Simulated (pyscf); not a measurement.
Structures and frequencies: ωB97X-D3(BJ)/def2-SVP in PySCF. Correlated levels are frozen-core, on RHF or UHF. ΔMP2 is the change of the MP2 total energy from the triple- to the quadruple-zeta basis.

Problem. For H₂O + O=B–Cl → O=B–OH + HCl, a four-centre exchange (singlet surface; H–O, B–Cl broken, B–O, Cl–H formed), PBE/def2-TZVP gives ΔE‡ = 53.5 kJ/mol and ΔE = -26.2 kJ/mol (zero: the separated reactants). In which direction and how far do r²SCAN/def2-TZVP, PBE0-D3(BJ)/def2-TZVP, CCSD(T)/def2-TZVPP + ΔMP2(QZVPP) move these?

Solution. r²SCAN: ΔE‡ = 57.3 kJ/mol, ΔE = -30.0 kJ/mol; PBE0-D3(BJ): ΔE‡ = 60.7 kJ/mol, ΔE = -29.0 kJ/mol; CCSD(T): ΔE‡ = 91.7 kJ/mol, ΔE = -24.2 kJ/mol. PBE's barrier lies under all of them, by 3.8 to 38.1 kJ/mol. Its reaction energy lies among theirs. On the reactant side the descent ends in an adduct with a B–O contact, 20.3 kJ/mol under the separated species and 99.7 kJ/mol under the saddle at ωB97X-D3(BJ)/def2-TZVP. What is counted as formed (B–O) is already present as a longer contact in the reactant adduct; forming that adduct is a step of its own. At ωB97X-D3(BJ) the barrier from the zero used here is 79.4 kJ/mol. One saddle was located; it need not be the lowest between these sides. The CCSD(T) − MP2 part came from the unnamed code, without density fitting, on the same reference.
